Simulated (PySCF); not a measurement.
## Atomic charges by several schemes

Compound: C3H6O2.
SMILES with atom numbers: `[OH:1][CH:2]1[CH2:3][O:4][CH2:5]1` (hydrogens: H6 on O1; H7 on C2; H8, H9 on C3; H10, H11 on C5)

Structure used (GFN2-xTB), in Å, numbered top down from 1:
```xyz
11
C3H6O2 angstrom
O     -0.8454    1.5052    0.4483
C     -0.0964    0.3437    0.5920
C      1.0918    0.1199   -0.3619
O      0.5433   -1.1265   -0.7970
C     -0.6441   -0.9605   -0.0182
H     -1.0895    1.6168   -0.4792
H      0.1539    0.2757    1.6510
H      1.1522    0.8456   -1.1801
H      2.0745    0.0005    0.0979
H     -0.8055   -1.7920    0.6703
H     -1.5292   -0.8258   -0.6491
```

Density: PBE0/pcSseg-1 (PySCF); schemes: Mulliken, IAO, Hirshfeld and ESP-fitted. Isolated species at its GFN2-xTB geometry (one conformer only).

Task: Give the atomic charges in each scheme.

Result: In e:

```tsv
atom	environment	Mulliken	IAO	Hirshfeld	ESP-fitted
O1	alcohol oxygen	-0.425	-0.529	-0.228	-0.639
C2	carbinol carbon (C–OH)	-0.087	+0.069	+0.039	+0.144
C3	sp3 carbon bound to oxygen	+0.123	-0.076	-0.006	+0.066
O4	cyclic ether oxygen	-0.517	-0.427	-0.182	-0.399
C5	sp3 carbon bound to oxygen	+0.123	-0.076	-0.006	+0.050
H6	hydroxyl hydrogen	+0.227	+0.345	+0.165	+0.425
H7	methine hydrogen	+0.128	+0.152	+0.050	+0.108
H8	methylene hydrogen	+0.098	+0.129	+0.039	+0.059
H9	methylene hydrogen	+0.117	+0.141	+0.045	+0.058
H10	methylene hydrogen	+0.117	+0.141	+0.045	+0.062
H11	methylene hydrogen	+0.098	+0.130	+0.039	+0.065
```

Mean size of the charges over all atoms: IAO 0.201 e, ESP-fitted 0.189 e, Mulliken 0.187 e, Hirshfeld 0.077 e. Each set sums to the total charge, 0, to within 0.001 e. The Hirshfeld scheme weights the molecular density at each point by an atom's share of the summed free-atom densities.

Lowest charge. The schemes don't all agree: Mulliken O4 (-0.517); IAO O1 (-0.529); Hirshfeld O1 (-0.228); ESP-fitted O1 (-0.639).

Highest charge. All schemes agree: Mulliken H6 (+0.227); IAO H6 (+0.345); Hirshfeld H6 (+0.165); ESP-fitted H6 (+0.425).

Task: How many electrons does the ESP-fitted scheme count on C5?

Result: Z − q = 6 − (+0.050) = 5.950.

Task: How closely do the schemes follow one another over all atoms?

Result: Correlation coefficient and root-mean-square difference: IAO with Hirshfeld 0.99, 0.147 e; Hirshfeld with ESP-fitted 0.98, 0.167 e; IAO with ESP-fitted 0.95, 0.088 e; Mulliken with Hirshfeld 0.91, 0.144 e; Mulliken with IAO 0.89, 0.113 e; Mulliken with ESP-fitted 0.89, 0.125 e.

Task: Sum the charges by element.

Result: 
| element | atoms | Mulliken | IAO | Hirshfeld | ESP-fitted |
| --- | --- | --- | --- | --- | --- |
| O | 2 | -0.942 | -0.956 | -0.410 | -1.038 |
| C | 3 | +0.159 | -0.082 | +0.027 | +0.260 |
| H | 6 | +0.784 | +1.038 | +0.382 | +0.778 |

Timing: the PBE0/pcSseg-1 NMR shielding run behind this (11 atoms in its input) took 18 s of wall time on one thread of Intel Xeon Platinum 8259CL, with a peak memory of 0.55 GiB. The host was shared with other jobs.
